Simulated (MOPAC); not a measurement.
# CH4O2S2 (SMILES OC(O)(S)S): PM6-ORG

Aim: the vertical ionisation energy of CH4O2S2 at PM6-ORG, from 2 runs. 

Program for the calculation: MOPAC 23.2.5.

7 further runs of the same task are left out: 7 set aside as unsound or not needed.

## (1) The molecule

CH4O2S2 has 9 atoms, charge 0, and is taken as a singlet. As SMILES, `OC(O)(S)S`. The shape was relaxed beforehand at PM6-ORG. This is one conformer, not always the lowest.

Bond lengths: O1–C2 1.373 Å, C2–O3 1.373 Å, C2–S4 1.859 Å, C2–S5 1.859 Å, O1–H6 0.945 Å, O3–H7 0.946 Å, S4–H8 1.342 Å, S5–H9 1.342 Å. Angles: O1–C2–O3 112.7°, O1–C2–S4 102.4°, O1–C2–S5 112.6°, O3–C2–S4 112.6°, O3–C2–S5 102.4°, S4–C2–S5 114.5°, C2–O1–H6 115.9°, C2–O3–H7 115.9°, C2–S4–H8 100.2°, C2–S5–H9 100.2°.

## (2) Vibrational wavenumbers at PM6-ORG

Contents of mol.mop:

```
PM6-ORG FORCE SINGLET THERMO AUX(PRECISION=9) THREADS=1


O     -0.860342 +1    -0.524968 +1    -0.943765 +1
C      0.009625 +1     0.002237 +1    -0.021657 +1
O      0.677691 +1     1.105380 +1    -0.492468 +1
S      1.145719 +1    -1.429065 +1     0.318401 +1
S     -0.859215 +1     0.671922 +1     1.478805 +1
H     -1.504253 +1     0.072951 +1    -1.292751 +1
H      1.149050 +1     0.986905 +1    -1.303509 +1
H      0.563942 +1    -2.377557 +1    -0.431566 +1
H     -0.382721 +1     1.926357 +1     1.489031 +1
```

On the command line:

```console
$ mopac mol.mop
```

mol.out:

```text
MOPAC v23.2.5
PM6-ORG CALCULATION RESULTS
[...]
           Empirical Formula: C H4 O2 S2  =     9 atoms
      MOLECULAR POINT GROUP   :   C2
[...]
 DIPOLE           X         Y         Z       TOTAL
 POINT-CHG.    -0.648     0.970     0.005     1.166
 HYBRID        -0.535     0.804     0.001     0.966
 SUM           -1.184     1.773     0.006     2.132
          GRADIENT NORM =   0.11958
[...]
          ZERO POINT ENERGY      32.200 KCAL/MOL
[...]
 FREQUENCY           113.50         S 4 -- H 8         +22.9% ( 79.3%)      0.0%
[...]
 FREQUENCY           130.12         S 4 -- H 8         +25.6% ( 71.5%)      0.3%
[...]
 FREQUENCY          2879.32         S 5 -- H 9         +49.9% ( 70.7%)    100.0%
[...]
 FREQUENCY          2880.10         S 4 -- H 8         +49.9% ( 70.7%)    100.0%
[...]
 FREQUENCY          3103.21         O 3 -- H 7         +49.6% ( 70.8%)     99.5%
[...]
 FREQUENCY          3108.41         O 1 -- H 6         +49.6% ( 70.6%)     99.4%
[...]
   TEMP. (K)   PARTITION FUNCTION   H.O.F.    ENTHALPY  HEAT CAPACITY ENTROPY
                                   KCAL/MOL   CAL/MOLE    CAL/K/MOL  CAL/K/MOL
 298.00  VIB.     0.3173D+02                  2834.1993    18.6129    16.3813
         ROT.     0.9577D+05                   888.2803     2.9808    25.7734
         INT.     0.3039D+07                  3722.4796    21.5937    42.1547
         TRA.     0.1148D+28                  1480.4672     4.9680    40.0579
         TOT.                      -98.315    5202.9468    26.5617    82.2126
 200.00  VIB.     0.6626D+01                  1242.8762    13.6183     9.9720
         ROT.     0.5266D+05                   596.1613     2.9808    24.5847
[...]
           FORCE CONSTANT IN CARTESIAN COORDINATES (Millidynes/A)
    ATOM   CHEMICAL       X               Y               Z
   NUMBER   SYMBOL  FORCE CONSTANT  FORCE CONSTANT  FORCE CONSTANT
      1       O        7.321206        2.221610        3.882406
      2       C        7.103637        6.407723        4.348929
      3       O        2.336306        7.211649        3.877267
      4       S        5.060819        1.351511        2.618478
      5       S        2.339105        4.075163        2.616540
      6       H        1.916297        1.417327        2.894929
      7       H        0.638971        2.699394        2.890188
      8       H        4.056721        0.439261        0.781791
      9       H        1.725048        2.770554        0.782170
[...]
 * JOB ENDED NORMALLY *
[...]
```

Wall time 0.12 s (1 thread of Intel Xeon 6975P-C (Granite Rapids), shared host).

## (3) The doublet cation: the energy at PM6-ORG

Contents of run.mop:

```
pm6-org 1scf disp doublet uhf charge=1 threads=1 aux(precision=6)
CH4O2S2

O     -0.860342 1    -0.524968 1    -0.943765 1
C      0.009625 1     0.002237 1    -0.021657 1
O      0.677691 1     1.105380 1    -0.492468 1
S      1.145719 1    -1.429065 1     0.318401 1
S     -0.859215 1     0.671922 1     1.478805 1
H     -1.504253 1     0.072951 1    -1.292751 1
H      1.149050 1     0.986905 1    -1.303509 1
H      0.563942 1    -2.377557 1    -0.431566 1
H     -0.382721 1     1.926357 1     1.489031 1
```

On the command line:

```console
$ mopac run.mop
```

run.out:

```text
MOPAC v23.2.5
PM6-ORG CALCULATION RESULTS
[...]
           Empirical Formula: C H4 O2 S2  =     9 atoms
      MOLECULAR POINT GROUP   :   C2
[...]
     SCF FIELD WAS ACHIEVED
[...]
                              SUM =        109.52145 KCAL/MOL = FINAL HEAT OF FORMATION
          TOTAL ENERGY            =      -1117.01418 EV
          ELECTRONIC ENERGY       =      -3616.73800 EV
          CORE-CORE REPULSION     =       2499.72382 EV
          COSMO AREA              =        125.56 SQUARE ANGSTROMS
          COSMO VOLUME            =        116.82 CUBIC ANGSTROMS
          IONIZATION POTENTIAL    =         13.331201 EV
          ALPHA SOMO LUMO (EV)    =        -14.579 -5.940
          BETA  SOMO LUMO (EV)    =        -13.331 -8.815
          NO. OF ALPHA ELECTRONS  =         16
          NO. OF BETA  ELECTRONS  =         15
          MOLECULAR WEIGHT        =        112.1614         POINT GROUP:  C2
[...]
                             CARTESIAN COORDINATES
   1    O       -0.860342000    -0.524968000    -0.943765000
   2    C        0.009625000     0.002237000    -0.021657000
   3    O        0.677691000     1.105380000    -0.492468000
   4    S        1.145719000    -1.429065000     0.318401000
   5    S       -0.859215000     0.671922000     1.478805000
   6    H       -1.504253000     0.072951000    -1.292751000
   7    H        1.149050000     0.986905000    -1.303509000
   8    H        0.563942000    -2.377557000    -0.431566000
   9    H       -0.382721000     1.926357000     1.489031000
           Empirical Formula: C H4 O2 S2  =     9 atoms
      MOLECULAR POINT GROUP   :   C2
[...]
              NET ATOMIC CHARGES AND DIPOLE CONTRIBUTIONS
  ATOM NO.   TYPE          CHARGE      No. of ELECS.   s-Pop       p-Pop       d-Pop
    1          O          -0.619865        6.6199     1.87998     4.73989
    2          C           0.469515        3.5305     1.11113     2.41935
    3          O          -0.618400        6.6184     1.88005     4.73835
    4          S           0.399654        5.6003     1.91773     3.60600     0.07661
    5          S           0.381140        5.6189     1.91808     3.62395     0.07683
    6          H           0.381935        0.6181     0.61807
    7          H           0.381140        0.6189     0.61886
    8          H           0.111648        0.8884     0.88835
    9          H           0.113233        0.8868     0.88677
 DIPOLE           X         Y         Z       TOTAL
 POINT-CHG.     0.369    -0.901     1.957     2.186
 HYBRID        -0.184     0.508    -1.227     1.341
 SUM            0.185    -0.393     0.730     0.849
[...]
                    (S**2)  =    0.759545
[...]
 * JOB ENDED NORMALLY *
[...]
```

Run time: 0.04 s. Hardware: 1 thread of Intel Xeon 6975P-C (Granite Rapids), shared host.

## (4) Outcome

At PM6-ORG:

```
                                          quantity           value
                 run 2, PM6-ORG: heat of formation  -98.3 kcal/mol
        run 2, PM6-ORG: lowest harmonic wavenumber        114 cm⁻¹
       run 2, PM6-ORG: highest harmonic wavenumber       3108 cm⁻¹
                 run 2, PM6-ORG: zero-point energy    134.7 kJ/mol
                      doublet cation: total energy    -41.04951 Eh
        doublet cation: HOMO energy (over α and β)       -13.33 eV
        doublet cation: LUMO energy (over α and β)        -8.81 eV
                 doublet cation: dispersion energy   -57.17 kJ/mol
                 doublet cation: heat of formation  109.5 kcal/mol
                              doublet cation: ⟨S²⟩           0.760
vertical ionisation energy (to the doublet cation)        9.013 eV
```

**Reading.** The vertical ionisation energy comes to 9.01 eV (208 kcal/mol). All 21 modes (run 2, PM6-ORG) are real, so the shape is a minimum at this level.
